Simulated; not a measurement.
The input, for the program:

```yaml
crystal:
  periodic: [false, false, false]
  atoms:
    - {symbol: B, position_ang: [-1.427838, 0.000000, 0.000000]}
    - {symbol: H, position_ang: [-2.024572, 1.033571, 0.000000]}
    - {symbol: H, position_ang: [-2.024572, -1.033571, 0.000000]}
    - {symbol: H, position_ang: [-0.148838, 0.000000, 0.000000]}
    - {symbol: N, position_ang: [1.404162, 0.000000, 0.000000]}
basis:
  gaussian: {orbitals: 6-31G}
magnetization: {spin_polarized: false, initial_magnetization: 3}
correlation: {method: fic_nevpt4_sd, electrons: all, active_space: {window: {electrons: 9, orbitals: 6}}}
```

```sh
$ dft run in.yaml --threads 1 --pin off --events-out ev --progress --plain --max-ram 2393MiB
```

**Question.** Roughly how long does this take on 1 thread of Arm Neoverse V1, shared host, and how much host memory?

**Answer.** 0.66 s wall and 0.16 GiB.

```
354 factors; integrals over basis functions are off by at most 2.7e-4 eV
mean field evaluation 1: about -2194.5698 eV, gradient 1.2e1 eV
mean field evaluation 2: about -2194.5655 eV, gradient 1.2e1 eV
mean field evaluation 4: about -2196.4154 eV, gradient 1.7e0 eV
mean field evaluation 8: about -2196.4485 eV, gradient 4.9e-4 eV
mean field -2196.44852121 eV, -80.7179943482 hartree, gradient 5.5e-6 eV, S^2 3.750000; 0 other end points of the search recorded, 0 dependent functions left out
reference -2196.44852121 eV, -80.7179943482 hartree; 9, 6 occupied and 15, 18 virtual orbitals, 354 factors
state -2196.44857745 eV, -80.7179964149 hartree
state -2196.44857745 eV, -80.7179964149 hartree; corrected -2199.54920818 eV, -80.8319424927 hartree
WARN: 3 active orbitals are nearly empty or full. The corrections depend on them more than the energy does, and are more stable in an active space without them
Total energy: -2199.54920818 eV, -80.8319424927 hartree
```

Natural occupations: 2.0000 2.0000 2.0000 1.0000 1.0000 1.0000.
